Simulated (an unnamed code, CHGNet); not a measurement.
Lattice constant a (Å) of 24 elemental metals, computed with the machine-learned potential CHGNet-r²SCAN (trained on r²SCAN data) and with r²SCAN in the unnamed code (plane waves, PAW). The set holds measured phases with no doubt noted on the run or the magnetic state but for the caveats below. 19 more of the class have both values but aren't in it, for one of these reasons: built or high-temperature cells, doubts on the run or the magnetic state, unlike cells, values of zero, layered or molecular crystals, cells that aren't cubic. Solids without a value at one level (not run, failed, or a magnetic order lost), or held back for tests, aren't counted.

All rows, in order of the shift (worked out from unrounded values):

| solid | CHGNet-r²SCAN | r²SCAN | shift (%) |
|---|---|---|---|
| bcc Cs | 6.461 | 6.273 | -2.92 |
| bcc Na | 4.260 | 4.223 | -0.86 |
| bcc Nb | 3.320 | 3.303 | -0.51 |
| bcc Ta | 3.321 | 3.305 | -0.49 |
| bcc Ba | 5.086 | 5.070 | -0.31 |
| fcc Au | 4.136 | 4.125 | -0.27 |
| fcc Ca | 5.582 | 5.568 | -0.25 |
| fcc Ir | 3.853 | 3.844 | -0.23 |
| fcc Pd | 3.916 | 3.908 | -0.19 |
| fcc Rh | 3.806 | 3.800 | -0.16 |
| fcc Ag | 4.110 | 4.104 | -0.16 |
| fcc Pt | 3.945 | 3.940 | -0.12 |
| bcc Mo | 3.154 | 3.151 | -0.11 |
| bcc Fe | 2.868 | 2.866 | -0.09 |
| bcc W | 3.171 | 3.169 | -0.07 |
| fcc Ni | 3.480 | 3.478 | -0.06 |
| fcc Cu | 3.578 | 3.577 | -0.03 |
| bcc V | 2.979 | 2.982 | +0.12 |
| fcc Pb | 4.988 | 4.994 | +0.12 |
| fcc Al | 3.986 | 3.992 | +0.15 |
| fcc Sr | 6.090 | 6.101 | +0.18 |
| bcc K | 5.307 | 5.348 | +0.77 |
| bcc Rb | 5.653 | 5.747 | +1.67 |
| bcc Li | 3.413 | 3.477 | +1.86 |

The shift from CHGNet-r²SCAN to r²SCAN has a median of -0.12 %, and eight in ten lie between -0.50 % and +0.59 %; r²SCAN is the larger in 7 of 24.

The unnamed code's runs of these crystals have no spin polarisation, but for bcc Fe, fcc Ni. A magnetic state wasn't tried for fcc Pd, bcc V, fcc Pt, fcc Rh with meta-GGA or hybrid levels, which favour moments.

Density-functional runs with spin start from parallel moments for bcc Fe, parallel moments for fcc Ni.

Spin–orbit coupling is left out, also for the solids with elements from indium on (bcc Ta, fcc Pt, bcc Ba, bcc W, fcc Ir, bcc Cs, fcc Pb, fcc Au); its size isn't shown.

The unnamed code's density-functional and Hartree–Fock values are scalar-relativistic unless marked +SOC, with PAW data made under PBE.

The unnamed code is a first-principles code.
